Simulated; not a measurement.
in.yaml

```yaml
crystal:
  periodic: [false, false, false]
  atoms:
    - {symbol: W, position_ang: [-0.183454, 0.002355, 0.002719]}
    - {symbol: N, position_ang: [1.920513, -0.028993, -0.021847]}
    - {symbol: H, position_ang: [2.333216, -0.926496, -0.061693]}
    - {symbol: H, position_ang: [2.246026, 0.446292, 0.786710]}
    - {symbol: H, position_ang: [2.193047, 0.453652, -0.917387]}
basis:
  gaussian: {orbitals: def2-SVP, point_charges: [{charge: 0.50, position_ang: [5.039, -0.304, 0.305]}]}
correlation: {method: sc_nevpt2, electrons: outside_noble_gas, active_space: {window: {electrons: 2, orbitals: 2}, states: [{multiplicity: 1, irrep: E1u, weights: [1]}]}}
```

```sh
$ dft run in.yaml --threads 1 --pin off --events-out ev --progress --plain --max-ram 2393MiB
```

Task: One thing in this input was set wrong on purpose, beside settings that are merely unusual. What is the gravest fault, and what does the program do?

Result: Irrep not in the group. How the run ends: stopped by an error.
```
1186 factors; integrals over basis functions are off by at most 1.8e-7 eV
mean field evaluation 1: about -3326.8699 eV, gradient 2.3e1 eV
mean field evaluation 2: about -3326.8730 eV, gradient 2.3e1 eV
mean field evaluation 4: about -3328.6753 eV, gradient 4.0e0 eV
mean field evaluation 8: about -3329.1520 eV, gradient 3.9e-1 eV
mean field evaluation 16: about -3329.1611 eV, gradient 2.5e-6 eV
mean field evaluation 32: about -3329.1610 eV, gradient 1.5e-1 eV
mean field evaluation 64: about -3329.0898 eV, gradient 2.5e-1 eV
mean field evaluation 96: about -3329.0975 eV, gradient 8.0e-1 eV
mean field evaluation 128: about -3328.7025 eV, gradient 3.9e0 eV
mean field evaluation 160: about -3329.1611 eV, gradient 1.3e-4 eV
mean field -3329.16106754 eV, -122.3444126457 hartree, gradient 2.5e-6 eV, S^2 0.000000; 13 other end points of the search recorded, 0 dependent functions left out; unrestricted orbitals would lower it
reference -3329.16106754 eV, -122.3444126457 hartree; 12, 12 occupied and 49, 49 virtual orbitals, 1186 factors
Error: the irrep E1u is not accepted for these orbitals, which take A, or 1 to 1
```

Run time: the calculation behind this (5 atoms in its input) lasted 2.3 s of wall time on one thread of Arm Neoverse V2. The host was shared with other jobs. The program was a development build.
